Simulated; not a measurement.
We consider cubic ReO3, described by RPBE (plane waves, PAW).

From the output:

```
Crystal: 4 atoms, lattice volume = 54.585 Å³
Basis set: ecut = 520 eV, 1419 PW (Γ), exchange–correlation on 60×60×60 points (8 copies of the dense FFT grid, shifted against one another)
Bands: 21, of which v1, the nominal top of the filled ones, is band 17 counted from 1 (16 counted from 0)
Symmetry: 48 space group operations
Space group: Pm-3m (ITA 221), of the structure as read, at distance tolerance 3.8e-5 Å
k-points: 120 of 2744
Functional: x = rpbe, c = pbe(β = 0.06672455060314922)
SCF iter   1: F=—  HF=-12587.941867 eV  |F-HF|=—  |Δ(HF+E_count)|=         —  Δρ=4.17e-3  dr2=9.46e-3
SCF iter   2: F=—  HF=-12587.940545 eV  |F-HF|=—  |Δ(HF+E_count)|=   1.32e-3  Δρ=1.13e-3  dr2=3.63e-4
  ...
SCF iter   6: F=—  HF=-12587.940660 eV  |F-HF|=—  |Δ(HF+E_count)|=   2.30e-8  Δρ=1.20e-6  dr2=7.91e-10
SCF iter   7: F=-12587.940660 eV  HF=-12587.940660 eV  |F-HF|=7.28e-12  |Δ(HF+E_count)|=  5.64e-10  Δρ=1.08e-7  dr2=3.74e-12
SCF 1 converged in 7 iterations: F = -12587.940660 eV  dr2 = 3.74e-12
SCF converged after 7 iterations
Free energy (F): -12587.940660 eV
Internal energy: -12587.928846 eV  (E = F + TS)
E sigma→0 (E₀):  -12587.934753 eV
Fermi energy:    7.809003 eV
--- Forces (eV/Å), atoms counted from 1 ---
  atom   1  Re    -0.00000000     0.00000000     0.00000000
  atom   2  O      0.00000000    -0.00000000    -0.00000000
  atom   3  O      0.00000000     0.00000000    -0.00000000
  atom   4  O      0.00000000     0.00000000     0.00000000
--- Stress (GPa, compression-positive) ---
       -0.000324      -0.000000       0.000000
        0.000000      -0.000324       0.000000
        0.000000       0.000000      -0.000324
  P = ⅓ Tr σ = -0.0003 GPa (-0.003 kbar)
```

**Question.** Write an input file that could have produced this run (the log leaves some choices open).

**Answer.** Several could match; the one computed here: 
Input:
```yaml
crystal:
  lattice:
    - [3.7933690342, 0.0, 0.0]
    - [0.0, 3.7933690342, 0.0]
    - [0.0, 0.0, 3.7933690342]
  atoms:
    - { symbol: Re, position: [0.0, 0.0, 0.0] }
    - { symbol: O, position: [0.5, 0.0, 0.0] }
    - { symbol: O, position: [0.0, 0.5, 0.0] }
    - { symbol: O, position: [0.0, 0.0, 0.5] }
basis:
  ecutwfc: 520
  ecutrho_ratio: 4
  xc_grid: 2
kpoints:
  mp_grid: { grid: [14, 14, 14] }
hamiltonian:
  xc: rpbe
  dispersion: none
  pseudopotentials: { kind: paw }
scf:
  occupations: { method: fermi_dirac, width: 0.05 }
  convergence: { dr2_threshold: 0.0000000004 }
output:
  forces: true
  stress: true
  eigenvalues: true
```

The PAW data were made under PBE.
